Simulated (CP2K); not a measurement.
# C3H6F2 (1,3-difluoropropane): MP2/cc-pVDZ

Aim: the energy change on altering one bond length of C3H6F2 (1,3-difluoropropane) at MP2/cc-pVDZ, from 2 runs. 

Program for the calculation: CP2K 2026.2.

**1. The molecule**

C3H6F2 has 11 atoms, charge 0, and is taken as a singlet. SMILES: `FCCCF`. The shape is that of a PBE0-D4/def2-TZVP optimisation. This is one conformer, not always the lowest.

Bond lengths: F1–C2 1.383 Å, C2–C3 1.509 Å, C3–C4 1.507 Å, C4–F5 1.386 Å, C2–H6 1.096 Å, C2–H7 1.093 Å, C3–H8 1.093 Å, C3–H9 1.095 Å, C4–H10 1.095 Å, C4–H11 1.093 Å. Some angles: F1–C2–C3 109.8°, C2–C3–C4 112.4°, C3–C4–F5 110.3°, F1–C2–H6 107.7°, F1–C2–H7 107.9°, C3–C2–H6 111.1°, C3–C2–H7 111.3°, C2–C3–H8 109.6°, C2–C3–H9 109.3°, C4–C3–H8 109.6°.

**2. The energy at MP2/cc-pVDZ**

molecule.inp reads:

```
&GLOBAL
   PROJECT_NAME molecule
   RUN_TYPE ENERGY
   PRINT_LEVEL MEDIUM
&END GLOBAL

&FORCE_EVAL
   METHOD QS
   &DFT
      BASIS_SET_FILE_NAME ./cc_pvdz.basis
      POTENTIAL_FILE_NAME POTENTIAL
      &QS
         METHOD GAPW
         EPS_DEFAULT 1.0E-10
      &END QS
      ! real-space grids
      &MGRID
         CUTOFF 280
         REL_CUTOFF 50
         NGRIDS 4
      &END MGRID
      ! cluster boundary conditions
      &POISSON
         PERIODIC NONE
         POISSON_SOLVER MULTIPOLE
      &END POISSON
      &SCF
         SCF_GUESS ATOMIC
         EPS_SCF 1.0E-06
         MAX_SCF 40
         &OT
            MINIMIZER DIIS
            PRECONDITIONER FULL_ALL
         &END OT
         &OUTER_SCF
            EPS_SCF 1.0E-06
            MAX_SCF 10
         &END OUTER_SCF
      &END SCF
      ! functional
      &XC
         &XC_FUNCTIONAL NONE
         &END XC_FUNCTIONAL
         ! exact exchange
         &HF
            FRACTION 1
            &SCREENING
               EPS_SCHWARZ 1.0E-10
            &END SCREENING
            &MEMORY
               MAX_MEMORY 1050
            &END MEMORY
         &END HF
         ! correlation from orbitals
         &WF_CORRELATION
            &MP2
               METHOD DIRECT_CANONICAL
            &END MP2
            MEMORY 900
         &END WF_CORRELATION
      &END XC
      &PRINT
         &MOMENTS
            PERIODIC F
            REFERENCE COM
            MAX_MOMENT 1
         &END MOMENTS
         &MO_CUBES
            NLUMO 1
            NHOMO -1
            WRITE_CUBE F
         &END MO_CUBES
         &LOWDIN ON
         &END LOWDIN
         &HIRSHFELD OFF
         &END HIRSHFELD
         &MO_MOLDEN ON
            NDIGITS 8
            NLUMO 1
         &END MO_MOLDEN
      &END PRINT
   &END DFT
   &SUBSYS
      ! box in angstrom
      &CELL
         ABC 10.9 10.6 9.9
         PERIODIC NONE
      &END CELL
      &COORD
         F     -1.964400     1.432700    -0.107100
         C     -0.715300     1.000700     0.300600
         C     -0.375000    -0.298800    -0.387800
         C      0.967500    -0.838200     0.034700
         F      1.975600     0.040200    -0.331200
         H     -0.744500     0.875300     1.388600
         H      0.008000     1.781800     0.054100
         H     -0.388200    -0.154300    -1.471600
         H     -1.138100    -1.046200    -0.147100
         H      1.026200    -0.968100     1.120800
         H      1.173400    -1.798000    -0.445900
      &END COORD
      &TOPOLOGY
         &CENTER_COORDINATES
         &END CENTER_COORDINATES
      &END TOPOLOGY
      &KIND F
         BASIS_SET cc-pVDZ
         POTENTIAL ALL
         LEBEDEV_GRID 194
         RADIAL_GRID 100
      &END KIND
      &KIND C
         BASIS_SET cc-pVDZ
         POTENTIAL ALL
         LEBEDEV_GRID 194
         RADIAL_GRID 100
      &END KIND
      &KIND H
         BASIS_SET cc-pVDZ
         POTENTIAL ALL
         LEBEDEV_GRID 194
         RADIAL_GRID 100
      &END KIND
   &END SUBSYS
&END FORCE_EVAL
```

Run with:

```
$ OMP_NUM_THREADS=1 cp2k.psmp -i molecule.inp -o molecule.out
```

What it wrote:

```text
CP2K| version string:                                       CP2K version 2026.2
 CP2K| Input file name                                              molecule.inp

 GLOBAL| Basis set file name                                     ./cc_pvdz.basis
 GLOBAL| Potential file name                                           POTENTIAL
 GLOBAL| Coordinate file name                                      __STD_INPUT__
 GLOBAL| Method name                                                        CP2K
 GLOBAL| Project name                                                   molecule
 GLOBAL| Run type                                                         ENERGY
 GLOBAL| FFT library                                                       FFTW3
 GLOBAL| Diagonalization library                                       ScaLAPACK
 GLOBAL| Global print level                                               MEDIUM
 GLOBAL| Total number of message passing processes                             1
 GLOBAL| Number of threads for this process                                    1
 GLOBAL| CPU model name                     Intel(R) Xeon(R) Processor @ 2.50GHz

 CELL| Volume [angstrom^3]:                                          1143.846000
 CELL| Vector a [angstrom]:      10.900     0.000     0.000   |a| =    10.900000
 CELL| Vector b [angstrom]:       0.000    10.600     0.000   |b| =    10.600000
 CELL| Vector c [angstrom]:       0.000     0.000     9.900   |c| =     9.900000
 CELL| Angle (b,c), alpha [degree]:                                    90.000000
 CELL| Angle (a,c), beta  [degree]:                                    90.000000
 CELL| Angle (a,b), gamma [degree]:                                    90.000000
 CELL| Numerically orthorhombic:                                             YES
 CELL| Periodicity                                                          NONE

 GENERATE|  Preliminary Number of Bonds generated:                             0
 GENERATE|  Achieved consistency in connectivity generation.

 PW_GRID| Information for grid number                                          1
 PW_GRID| Cutoff [a.u.]                                                     26.8
 PW_GRID| spherical cutoff:                                                   NO
 PW_GRID|   Bounds   1              0      49                Points:          50
 PW_GRID|   Bounds   2              0      49                Points:          50
 PW_GRID|   Bounds   3              0      49                Points:          50
 PW_GRID| Volume element (a.u.^3)  0.6175E-01     Volume (a.u.^3)      7719.0555
 PW_GRID| Grid span                                                    HALFSPACE

 DFT| Spin restricted Kohn-Sham (RKS) calculation                            RKS
 DFT| Multiplicity                                                             1
 DFT| Number of spin states                                                    1
 DFT| Charge                                                                   0
 DFT| Self-interaction correction (SIC)                                       NO
 DFT| Cutoffs: density                                              1.000000E-10
 DFT|          gradient                                             1.000000E-10
 DFT|          tau                                                  1.000000E-10
 DFT|          cutoff_smoothing_range                               0.000000E+00
 DFT| XC density smoothing                                                  NONE
 DFT| XC derivatives                                                          PW

 FUNCTIONAL| NO EXCHANGE-CORRELATION FUNCTIONAL USED.

 QS| Method:                                                                GAPW
 QS| Density plane wave grid type                        NON-SPHERICAL FULLSPACE
 QS| Number of grid levels:                                                    4
 QS| Density cutoff [a.u.]:                                                140.0
 QS| Multi grid cutoff [a.u.]: 1) grid level                               140.0
 QS|                           2) grid level                                46.7
 QS|                           3) grid level                                15.6
 QS|                           4) grid level                                 5.2
 QS| Grid level progression factor:                                          3.0
 QS| Relative density cutoff [a.u.]:                                        25.0
 QS| Interaction thresholds: eps_pgf_orb:                                1.0E-05
 QS|                         eps_filter_matrix:                          0.0E+00
 QS|                         eps_core_charge:                            1.0E-12
 QS|                         eps_rho_gspace:                             1.0E-10
 QS|                         eps_rho_rspace:                             1.0E-10
 QS|                         eps_gvg_rspace:                             1.0E-05
 QS|                         eps_ppl:                                    1.0E-02
 QS|                         eps_ppnl:                                   1.0E-07
 QS| GAPW|      One center basis from orbital basis primitives
 QS| GAPW|                   eps_fit:                                    1.0E-04
 QS| GAPW|                   eps_iso:                                    1.0E-12
 QS| GAPW|                   eps_svd:                                    1.0E-08
 QS| GAPW|                   eps_cpc:                                    1.0E-10
 QS| GAPW|   atom-r-grid: quadrature:                                     GC_LOG
 QS| GAPW|      atom-s-grid:  max l :                                          4
 QS| GAPW|      max_l_rho0 :                                                   2

 ATOMIC KIND INFORMATION
[... 202 lines left out ...]
  Step     Update method      Time    Convergence         Total energy    Change
[... 1 line left out ...]
  Decoupling Energy:                                               0.0010494291
[... 2 lines left out ...]
  Decoupling Energy:                                               0.0000687381
[... 1 line left out ...]
  Decoupling Energy:                                              -0.0000156693
[... 1 line left out ...]
  Decoupling Energy:                                              -0.0000439029
[... 1 line left out ...]
  Decoupling Energy:                                              -0.0000631764
[... 1 line left out ...]
  Decoupling Energy:                                              -0.0000523290
[... 1 line left out ...]
  Decoupling Energy:                                              -0.0000423804
[... 1 line left out ...]
  Decoupling Energy:                                              -0.0000346043
[... 1 line left out ...]
  Decoupling Energy:                                              -0.0000325681
[... 1 line left out ...]
  Decoupling Energy:                                              -0.0000311012
[... 1 line left out ...]
  Decoupling Energy:                                              -0.0000311474
[... 1 line left out ...]
  Decoupling Energy:                                              -0.0000311709
[... 1 line left out ...]
  Decoupling Energy:                                              -0.0000313586
[... 1 line left out ...]
  Decoupling Energy:                                              -0.0000314731
[... 1 line left out ...]
  Decoupling Energy:                                              -0.0000315202
[... 1 line left out ...]
  Decoupling Energy:                                              -0.0000315338
[... 1 line left out ...]
  Decoupling Energy:                                              -0.0000315441
[... 1 line left out ...]
  Decoupling Energy:                                              -0.0000315536
[... 2 lines left out ...]
  *** SCF run converged in    18 steps ***
[... 8 lines left out ...]
  Overlap energy of the core charge distribution:               0.00000492701387
  Self energy of the core charge distribution:               -304.92786297996633
  Core Hamiltonian energy:                                    -28.31243827731818
  Hartree energy:                                              78.58688712150293
  Exchange-correlation energy:                                  0.00000000000000
  Hartree-Fock Exchange energy:                               -37.94138662591156

  GAPW| Exc from hard and soft atomic rho1:                     0.00000000000000
  GAPW| local Eh = 1 center integrals:                        -23.38626489984686

  Total energy:                                              -315.98106073452612

  outer SCF iter =    1 RMS gradient =   0.63E-06 energy =       -315.9810607345
  outer SCF loop converged in   1 iterations or   18 steps

  Using OT eigensolver for additional unoccupied orbitals spin            1
  Lowest Eigenvalues of the unoccupied subspace spin            1
 -----------------------------------------------------
 OT| Eigensolver reached convergence in 253 iterations
       0.17594568

 MO_MOLDEN| Writing      1 unoccupied orbitals to molden file

 !-----------------------------------------------------------------------------!
                     Mulliken Population Analysis

 #  Atom  Element  Kind  Atomic population                           Net charge
       1     F        1          9.356396                             -0.356396
       2     C        2          5.674138                              0.325862
       3     C        2          6.149443                             -0.149443
[... 7 lines of this table left out ...]
      11     H        3          0.960763                              0.039237
 # Total charge                             42.000000                 -0.000000

 !-----------------------------------------------------------------------------!

 LOWDIN POPULATION ANALYSIS

 #  Atom  Element  Kind  Atomic population                           Net charge
       1     F        1          9.245753                             -0.245753
       2     C        2          6.046887                             -0.046887
       3     C        2          6.307859                             -0.307859
[... 7 lines of this table left out ...]
      11     H        3          0.849482                              0.150518
 # Total charge                             42.000000                 -0.000000

 ELECTRIC/MAGNETIC MOMENTS
  Reference Point [Bohr]             10.25713661     10.62143887      9.23304554
  Charges
    Electronic=    -42.00000000    Core=    42.00000000    Total=    -0.00000000
  Dipoles are based on the traditional operator.
  Dipole moment [Debye]
    X=  0.2778955E+00 Y= -0.1968383E+01 Z=  0.9362385E+00  Total=      2.1973390

  Eigenvalues of the occupied subspace spin            1
 ---------------------------------------------
     -26.28127261    -26.27346692    -11.32264978    -11.31355780
     -11.24527042     -1.59349167     -1.58595007     -1.08431633
      -0.94484792     -0.84169071     -0.71904949     -0.71418661
      -0.69568195     -0.68485570     -0.65271506     -0.63744617
      -0.58199268     -0.54578080     -0.51441711     -0.49804812
      -0.48982561
 Fermi Energy [eV] :  -13.328833

  Using OT eigensolver for additional unoccupied orbitals spin            1
  Lowest Eigenvalues of the unoccupied subspace spin            1
 -----------------------------------------------------
 OT| Eigensolver reached convergence in 253 iterations
       0.17594568

 HOMO - LUMO gap [eV] :   18.116558

 MP2 section
 -----------

  Used number of processes per group:                                          1
  Maximum allowed memory usage per MPI process:                       900.00 MiB
  Available memory per MPI process for MP2:                           668.00 MiB

  Canonical Direct Methods:
  Maximum used batch size:                                                    21
  Number of integral recomputations:                                           1

  Total MP2 Time=                                                      27.760876
  MP2 Coulomb Energy =                                         -0.60253355581528
  MP2 Exchange Energy =                                         0.40127979437519
  MP2 Energy SO component (singlet) =                          -0.60253355581528
  MP2 Energy SS component (triplet) =                          -0.20125376144009
  Scaling factor SO                 =                           1.00000000000000
  Scaling factor SS                 =                           1.00000000000000
  Second order perturbation energy  =                          -0.80378731725536

 ENERGY| Total FORCE_EVAL ( QS ) energy [hartree]           -316.784848051781466

 MEMORY| Estimated peak process memory [MiB]                                 668

 -------------------------------------------------------------------------------
 ----                             MULTIGRID INFO                            ----
 -------------------------------------------------------------------------------
 count for grid        1:          24633          cutoff [a.u.]          140.00
 count for grid        2:           2645          cutoff [a.u.]           46.67
 count for grid        3:            847          cutoff [a.u.]           15.56
 count for grid        4:             28          cutoff [a.u.]            5.19
 total gridlevel count  :          28153

 -------------------------------------------------------------------------------
 -                                                                             -
 -                                T I M I N G                                  -
 -                                                                             -
 -------------------------------------------------------------------------------
 SUBROUTINE                       CALLS  ASD         SELF TIME        TOTAL TIME
                                MAXIMUM       AVERAGE  MAXIMUM  AVERAGE  MAXIMUM
 CP2K                                 1  1.0    0.021    0.021   78.049   78.049
 qs_energies                          1  2.0    0.000    0.000   77.142   77.142
 scf_env_do_scf                       1  3.0    0.000    0.000   42.901   42.901
 qs_ks_update_qs_env                 19  5.0    0.000    0.000   34.210   34.210
 rebuild_ks_matrix                   18  6.0    0.000    0.000   34.206   34.206
 qs_ks_build_kohn_sham_matrix        18  7.0    0.009    0.009   34.206   34.206
 mp2_main                             1  3.0    0.001    0.001   27.770   27.770
 mp2_direct_energy                    1  4.0    0.000    0.000   27.760   27.760
 mp2_canonical_direct_single_ba       1  5.0   26.529   26.529   27.760   27.760
 scf_env_do_scf_inner_loop           18  4.0    0.003    0.003   25.899   25.899
 hfx_ks_matrix                       18  8.0    0.001    0.001   19.630   19.630
 integrate_four_center               18  9.0    0.011    0.011   19.626   19.626
 integrate_four_center_main          18 10.0    0.004    0.004   17.455   17.455
 integrate_four_center_bin           18 11.0   17.451   17.451   17.451   17.451
 init_scf_loop                        1  4.0    0.000    0.000   17.001   17.001
 -------------------------------------------------------------------------------

 -------------------------------------------------------------------------------
```

Run time: 80 s. Hardware: 1 thread of Intel Xeon at 2.50GHz (Skylake/Cascade Lake), shared host; peak memory 0.65 GiB.

[end of part 1 of 2]
